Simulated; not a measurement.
Two isomers of C2H4S2: A = `CSC=S`, B = `C1CSS1`.

Program: an electronic-structure code. Geometries: PBE0-D4/def2-TZVP. ΔE: electronic, gas phase. CCSD(T)/CBS adds triple-zeta CCSD(T) − MP2 to the extrapolated MP2 energy (def2 sets, frozen cores). Functionals use def2-TZVPP. B3LYP here is the variant with VWN-RPA as its local correlation; programs differ in this. Each species was taken in one conformer, which may not be the lowest.

Question: Which is lower in electronic energy at CCSD(T)/CBS, and by how much? (An estimate is asked.)

Answer: The calculation gave: A, by 1.2 kcal/mol.

Question: Give E(B) − E(A) in kcal/mol with CCSD(T)/def2-TZVPP, r2SCAN-D4, CCSD/def2-TZVPP, ωB97M-V, CCSD(T)/def2-SVP, B3LYP, LDA (SPW92). (Estimate.)

Answer: Computed: CCSD(T)/def2-TZVPP 2.2, r2SCAN-D4 5.8, CCSD/def2-TZVPP 1.0, ωB97M-V 0.4, CCSD(T)/def2-SVP 6.1, B3LYP 6.5, LDA (SPW92) 1.2. None reverses the order clearly.

Question: Does the order hold for the free energy at 298.15 K (harmonic terms from PBE0-D4)? (An estimate is asked.)

Answer: The calculation gave: Yes: G(B) − G(A) = +4.6 kcal/mol, for one conformer each.

Largest T1 diagnostic: 0.016.

From r2SCAN to r2SCAN0 (25 % exact exchange), in def2-TZVPP and without D4, E(B) − E(A) moves by −3.5 kcal/mol. The D4 term adds −0.9 kcal/mol with B3LYP and −0.4 kcal/mol with PBE0; it sums over pairs of atoms, weighted by their polarisabilities, and B3LYP, whose exchange is more repulsive, gets the larger term.

Wall times of runs on species here (8 atoms): CCSD(T)/def2-SVP single point (2 runs), 2.4 to 2.8 s each; r2SCAN-D4/def2-TZVPP single point (2 runs), 6 to 7 s each; PBE0-D4/def2-TZVP relaxation (2 runs), 23 to 31 s each; PBE0-D4/def2-TZVP vibrational analysis (2 runs), 2 to 2.1 min each. They ran on 2 threads of Arm Neoverse V1. The hosts were shared with other jobs. The program was a development build.
